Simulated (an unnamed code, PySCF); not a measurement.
Wanted: the gas-phase enthalpy of formation of C#C[Si](C#C)(C#C)C#C at 298 K. Reaction (SMILES): C#C[Si](C#C)(C#C)C#C [tetraethynylsilane] + 4 C (CH4) + 3 [SiH4] (SiH4) → 4 C#C (C2H2) + 4 C[SiH3]; bond separation energy.

Each molecule is optimised on its own at B3LYP-D3(BJ)/def2-TZVP (unnamed code). Correlated levels leave the core frozen unless marked. UHF or UKS for open shells. No spin-orbit coupling. Non-relativistic. CBS marks a two-point X^-3 extrapolation of the correlation energy; Hartree-Fock from the larger set. [CCSD(T)-MP2]/basis is that difference in the basis named. Thermal terms are rigid-rotor harmonic-oscillator values from B3LYP-D3(BJ) frequencies (unnamed code or PySCF) at 298.15 K and 1 atm. 1 Eh = 627.5095 kcal/mol. PBE is always shown; the other two functionals were drawn at random. The atomisation route leaves out scalar relativity and anharmonic zero-point terms, the atoms' spin-orbit terms, and in the frozen-core level the core correlation. Atomic data: G2/97 table in ASE, which holds older values for B and Si.

Tabulated enthalpies of formation of the partners: C#C (C2H2) 54.6 kcal/mol, ATcT 1.112; C (CH4) -17.8 kcal/mol, ATcT 1.112; C[SiH3] -7.0 kcal/mol, G2/97 table; [SiH4] (SiH4) 8.2 kcal/mol, G2/97 table. G2/97 and CRC values are older and not checked against later work.

```csv
level,computed ΔH of the reaction (kcal/mol),ΔHf by atomisation and measured atoms (kcal/mol)
PBE/def2-TZVPD (unnamed code),39.7,156.9
B3LYP-D3(BJ)/def2-TZVPD (unnamed code + dftd3),43.7,205.5
wB97M-V/def2-TZVPD (unnamed code),38.6,202.8
"RI-MP2/CBS(cc-pV(T+d)Z,cc-pV(Q+d)Z)+[CCSD(T)-MP2]/cc-pV(T+d)Z (unnamed code)",41.7,205.7
```

Task: Derive ΔHf from the reaction at each level, and compare how far the levels part by the two routes.

Result: 
The partners sum to 237.0 kcal/mol (products minus other reactants), so ΔHf = (237.0 - ΔH):
- PBE/def2-TZVPD: 197.3
- B3LYP-D3(BJ)/def2-TZVPD: 193.3
- wB97M-V/def2-TZVPD: 198.4
- RI-MP2/CBS(cc-pV(T+d)Z,cc-pV(Q+d)Z)+[CCSD(T)-MP2]/cc-pV(T+d)Z: 195.3
All levels span 5.1 kcal/mol by the reaction and 48.8 by atomisation; without PBE they span 5.1 and 2.9. The target has no sound value in the tables used.
